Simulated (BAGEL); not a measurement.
**C4H9F (1-fluorobutane) at RI-MP2/cc-pVDZ (density fitting with cc-pvqz-jkfit)**

Aim: the energy change on altering one bond length of C4H9F (1-fluorobutane) at RI-MP2/cc-pVDZ (density fitting with cc-pvqz-jkfit), from 2 runs. 

The calculation is run with BAGEL 1.2.2.

5 further runs of the same task are left out: 4 that didn't finish, 1 set aside as unsound or not needed. Runs told in other sessions of the task aren't counted.

**1. Starting point**

C4H9F: 14 atoms, total charge 0, spin state singlet. As SMILES, `CCCCF`. Geometry: relaxed at PBE0-D4/def2-TZVP. This is one conformer, not always the lowest.

Bond lengths: C1–C2 1.521 Å, C2–C3 1.524 Å, C3–C4 1.508 Å, C4–F5 1.386 Å, C1–H6 1.092 Å, C1–H7 1.094 Å, C1–H8 1.092 Å, C2–H9 1.094 Å, C2–H10 1.096 Å, C3–H11 1.095 Å, C3–H12 1.094 Å, C4–H13 1.094 Å, C4–H14 1.096 Å. Some angles: C1–C2–C3 114.2°, C2–C3–C4 113.1°, C3–C4–F5 110.1°, C1–C2–H9 109.1°, C1–C2–H10 109.6°, C3–C2–H9 108.3°, C3–C2–H10 109.4°, C2–C1–H6 111.0°, C2–C1–H7 111.0°, C2–C1–H8 112.2°.

**2. A single-point energy at RI-MP2/cc-pVDZ (density fitting with cc-pvqz-jkfit)**

Contents of input.json:

```json
{ "bagel": [

{
  "title": "molecule",
  "basis": "cc-pvdz.json",
  "df_basis": "cc-pvqz-jkfit",
  "angstrom": true,
  "geometry": [
    { "atom": "C", "xyz": [      -1.462120,      -0.659550,      -0.456040 ] },
    { "atom": "C", "xyz": [      -0.009050,      -0.512810,      -0.881930 ] },
    { "atom": "C", "xyz": [       0.720660,       0.653560,      -0.225970 ] },
    { "atom": "C", "xyz": [       0.875670,       0.491860,       1.265500 ] },
    { "atom": "F", "xyz": [       1.615220,       1.543050,       1.783150 ] },
    { "atom": "H", "xyz": [      -1.956770,      -1.455360,      -1.017060 ] },
    { "atom": "H", "xyz": [      -2.017560,       0.265850,      -0.633550 ] },
    { "atom": "H", "xyz": [      -1.558110,      -0.903360,       0.604550 ] },
    { "atom": "H", "xyz": [       0.034600,      -0.378220,      -1.966670 ] },
    { "atom": "H", "xyz": [       0.531960,      -1.443270,      -0.673530 ] },
    { "atom": "H", "xyz": [       0.188590,       1.589580,      -0.427380 ] },
    { "atom": "H", "xyz": [       1.719820,       0.755940,      -0.660170 ] },
    { "atom": "H", "xyz": [      -0.088490,       0.489070,       1.781690 ] },
    { "atom": "H", "xyz": [       1.405570,      -0.436330,       1.507400 ] }
  ]
},

{
  "title": "hf"
},

{
  "title": "mp2",
  "ncore": 5
}

]}
```

The basis set cc-pVDZ is read from a file made from the Basis Set Exchange's data (not shown).

The run is started by

```sh
$ BAGEL_NUM_THREADS=1 BAGEL input.json > input.out
```

The program printed:

```text
* using 1 threads per process

  ===============================================================
  ===============================================================

  *** Geometry ***

  { "atom" : "C", "xyz" : [     -2.763006,     -1.246369,     -0.861791 ] },
  { "atom" : "C", "xyz" : [     -0.017102,     -0.969070,     -1.666606 ] },
  { "atom" : "C", "xyz" : [      1.361850,      1.235049,     -0.427021 ] },
  { "atom" : "C", "xyz" : [      1.654776,      0.929481,      2.391448 ] },
  { "atom" : "F", "xyz" : [      3.052323,      2.915942,      3.369665 ] },
  { "atom" : "H", "xyz" : [     -3.697759,     -2.750232,     -1.921965 ] },
  { "atom" : "H", "xyz" : [     -3.812636,      0.502384,     -1.197236 ] },
  { "atom" : "H", "xyz" : [     -2.944401,     -1.707103,      1.142434 ] },
  { "atom" : "H", "xyz" : [      0.065385,     -0.714732,     -3.716468 ] },
  { "atom" : "H", "xyz" : [      1.005259,     -2.727385,     -1.272787 ] },
  { "atom" : "H", "xyz" : [      0.356383,      3.003871,     -0.807631 ] },
  { "atom" : "H", "xyz" : [      3.249989,      1.428520,     -1.247540 ] },
  { "atom" : "H", "xyz" : [     -0.167222,      0.924208,      3.366906 ] },
  { "atom" : "H", "xyz" : [      2.656142,     -0.824544,      2.848573 ] },

  Number of auxiliary basis functions:      989

  Since a DF basis is specified, we compute 2- and 3-index integrals:
    o Being stored without compression. Storage requirement is 0.105 GB

  Number of basis functions:      115
  Number of electrons      :       42

    * METHOD: MOLECULE                             1.49

  *** RHF ***

  === Nuclear Repulsion ===
   185.9619341480

      * DIIS with orbital gradients will be used.

  === RHF iteration (cc-pvdz.json) ===
      0       -255.95656000          0.01243843           0.30
      1       -256.12723387          0.00561756           0.32
      2       -256.16015979          0.00138374           0.31
      3       -256.16268504          0.00037256           0.30
      4       -256.16282929          0.00006786           0.30
      5       -256.16283598          0.00001614           0.30
      6       -256.16283646          0.00000634           0.30
      7       -256.16283653          0.00000141           0.30
      8       -256.16283653          0.00000040           0.31
      9       -256.16283653          0.00000014           0.30
     10       -256.16283653          0.00000006           0.29
     11       -256.16283653          0.00000002           0.32
     12       -256.16283653          0.00000000           0.31
    * SCF iteration converged.

    * Permanent dipole moment:
           (    0.453068,     0.610300,     0.428398) a.u.

    * METHOD: HF                                   4.52

  *** RHF ***

  === Nuclear Repulsion ===
   185.9619341480

      * DIIS with orbital gradients will be used.

  === RHF iteration (cc-pvdz.json) ===
      0       -256.16283653          0.00000000           0.29
    * SCF iteration converged.

    * Permanent dipole moment:
           (    0.453068,     0.610300,     0.428398) a.u.

  === DF-MP2 calculation ===

    * freezing 5 orbitals
    * 3-index integral transformation done
    * assembly done

      MP2 correlation energy:   -0.7617257157      0.28

      MP2 total energy:       -256.9245622497

    * METHOD: MP2                                  0.91

  ===============================================================
```

Wall time 7.2 s (1 thread of Arm Neoverse V1, shared host); peak memory 0.29 GiB.

**3. The distorted shape**

Contents of mp2.json:

```json
{ "bagel" : [

{
  "title" : "molecule",
  "basis" : "cc-pvdz.json",
  "df_basis" : "cc-pvqz-jkfit",
  "angstrom" : true,
  "geometry" : [
    { "atom" : "C", "xyz" : [      -1.612030,      -0.674911,      -0.390894 ] },
    { "atom" : "C", "xyz" : [      -0.158960,      -0.528171,      -0.816784 ] },
    { "atom" : "C", "xyz" : [       0.570750,       0.638199,      -0.160824 ] },
    { "atom" : "C", "xyz" : [       0.725760,       0.476499,       1.330646 ] },
    { "atom" : "F", "xyz" : [       1.465310,       1.527689,       1.848296 ] },
    { "atom" : "H", "xyz" : [      -2.106680,      -1.470721,      -0.951914 ] },
    { "atom" : "H", "xyz" : [      -2.167470,       0.250489,      -0.568404 ] },
    { "atom" : "H", "xyz" : [      -1.708020,      -0.918721,       0.669696 ] },
    { "atom" : "H", "xyz" : [      -0.115310,      -0.393581,      -1.901524 ] },
    { "atom" : "H", "xyz" : [       0.382050,      -1.458631,      -0.608384 ] },
    { "atom" : "H", "xyz" : [       0.038680,       1.574219,      -0.362234 ] },
    { "atom" : "H", "xyz" : [       1.719820,       0.755940,      -0.660170 ] },
    { "atom" : "H", "xyz" : [      -0.238400,       0.473709,       1.846836 ] },
    { "atom" : "H", "xyz" : [       1.255660,      -0.451691,       1.572546 ] }
  ]
},

{ "title" : "hf" },

{ "title" : "mp2", "ncore" : 5 }

]}
```

The basis set cc-pVDZ is read from a file made from the Basis Set Exchange's data (not shown).

The run is started by

```sh
$ BAGEL_NUM_THREADS=1 BAGEL mp2.json > mp2.out
```

The program printed:

```text
* using 1 threads per process

  ===============================================================
  ===============================================================

  *** Geometry ***

  { "atom" : "C", "xyz" : [     -3.046295,     -1.275397,     -0.738683 ] },
  { "atom" : "C", "xyz" : [     -0.300391,     -0.998099,     -1.543498 ] },
  { "atom" : "C", "xyz" : [      1.078561,      1.206021,     -0.303913 ] },
  { "atom" : "C", "xyz" : [      1.371488,      0.900453,      2.514557 ] },
  { "atom" : "F", "xyz" : [      2.769035,      2.886914,      3.492773 ] },
  { "atom" : "H", "xyz" : [     -3.981048,     -2.779260,     -1.798857 ] },
  { "atom" : "H", "xyz" : [     -4.095925,      0.473356,     -1.074128 ] },
  { "atom" : "H", "xyz" : [     -3.227690,     -1.736131,      1.265542 ] },
  { "atom" : "H", "xyz" : [     -0.217904,     -0.743760,     -3.593360 ] },
  { "atom" : "H", "xyz" : [      0.721970,     -2.756413,     -1.149679 ] },
  { "atom" : "H", "xyz" : [      0.073095,      2.974843,     -0.684523 ] },
  { "atom" : "H", "xyz" : [      3.249989,      1.428520,     -1.247540 ] },
  { "atom" : "H", "xyz" : [     -0.450511,      0.895180,      3.490014 ] },
  { "atom" : "H", "xyz" : [      2.372854,     -0.853572,      2.971681 ] },

  Number of auxiliary basis functions:      989

  Since a DF basis is specified, we compute 2- and 3-index integrals:
    o Being stored without compression. Storage requirement is 0.105 GB

  Number of basis functions:      115
  Number of electrons      :       42

    * METHOD: MOLECULE                             1.50

  *** RHF ***

  === Nuclear Repulsion ===
   185.2705909766

      * DIIS with orbital gradients will be used.

  === RHF iteration (cc-pvdz.json) ===
      0       -255.94326002          0.01231825           0.28
      1       -256.11328787          0.00566099           0.30
      2       -256.14690901          0.00137688           0.28
      3       -256.14945183          0.00035428           0.29
      4       -256.14958267          0.00006925           0.29
      5       -256.14958977          0.00001631           0.28
      6       -256.14959030          0.00000666           0.29
      7       -256.14959037          0.00000145           0.29
      8       -256.14959037          0.00000039           0.28
      9       -256.14959037          0.00000013           0.27
     10       -256.14959037          0.00000004           0.28
     11       -256.14959037          0.00000002           0.28
     12       -256.14959037          0.00000000           0.28
    * SCF iteration converged.

    * Permanent dipole moment:
           (    0.519583,     0.628394,     0.398952) a.u.

    * METHOD: HF                                   4.26

  *** RHF ***

  === Nuclear Repulsion ===
   185.2705909766

      * DIIS with orbital gradients will be used.

  === RHF iteration (cc-pvdz.json) ===
      0       -256.14959037          0.00000000           0.27
    * SCF iteration converged.

    * Permanent dipole moment:
           (    0.519583,     0.628394,     0.398952) a.u.

  === DF-MP2 calculation ===

    * freezing 5 orbitals
    * 3-index integral transformation done
    * assembly done

      MP2 correlation energy:   -0.7639987400      0.28

      MP2 total energy:       -256.9135891147

    * METHOD: MP2                                  0.86

  ===============================================================
```

It took 6.9 s on 1 thread of Arm Neoverse V1, shared host; peak memory 0.29 GiB.

**4. What came out**

Level: RI-MP2/cc-pVDZ (density fitting with cc-pvqz-jkfit), 5 core orbitals frozen.

```
                                                          quantity          value
                                         first shape: total energy  -256.92456 Eh
          first shape: correlation energy (5 core orbitals frozen)     -761.7 mEh
                                     distorted shape: total energy  -256.91359 Eh
      distorted shape: correlation energy (5 core orbitals frozen)     -764.0 mEh
energy change with the C3–H12 bond stretched from 1.094 to 1.258 Å       0.299 eV
```

In words: With the C3–H12 bond stretched from 1.094 to 1.258 Å the energy rises by 0.30 eV (6.9 kcal/mol). The first shape isn't relaxed at this level, so the change isn't measured from a minimum.
